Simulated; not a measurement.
Molecule: tetrasiletane, Si4H8 (charge 0, singlet). SMILES: [SiH2]1[SiH2][SiH2][SiH2]1
Geometry from a B3LYP-D3(BJ)/def2-TZVP optimisation:
```
Si
H 1 1.4831
H 1 1.4856 2 109.10
Si 1 2.3619 2 119.55 3 127.51
H 4 1.4831 1 119.55 2 -89.92
H 4 1.4856 5 109.10 1 -127.51
Si 1 2.3619 2 119.55 3 -127.51
H 7 1.4831 1 119.55 2 89.92
H 7 1.4856 8 109.10 1 127.51
Si 7 2.3619 8 119.55 9 127.51
H 10 1.4831 7 119.55 8 -89.92
H 10 1.4856 11 109.10 7 -127.51
```
Charge 0, spin multiplicity 1.


Wanted: enthalpy of formation at 298 K (from the atomisation energy, B3LYP-D3(BJ)/def2-TZVP harmonic zero-point and thermal terms from the program, and the atoms' enthalpies of formation in the G2/97 table, which holds older values for B and Si; no spin-orbit terms, and no core term in the frozen-core levels), in kJ/mol. Valence correlation only, unless marked. UHF or UKS for open shells. No spin-orbit coupling. No relativistic terms. The coupled-cluster limit lacks core correlation, which all-electron functionals hold. CBS(X,Y): correlation extrapolated as X^-3; Hartree-Fock from the larger set.

```tsv
level	program	enthalpy of formation at 298 K (kJ/mol)
r2SCAN/def2-TZVPD	unnamed code	179.5
BHLYP-D4/def2-TZVPD	unnamed code + dftd4	209.6
B2GP-PLYP-D3(BJ)/def2-TZVPD	unnamed code + dftd3	228.5
MP2/6-31G*	unnamed code	665.0
MP2/aug-cc-pV(T+d)Z	unnamed code	301.0
```

Problem. Estimate the value at CCSD(T)/CBS(aug-cc-pV(T+d)Z,aug-cc-pV(Q+d)Z) as computed with an electronic-structure code.

Solution. 167.2 kJ/mol
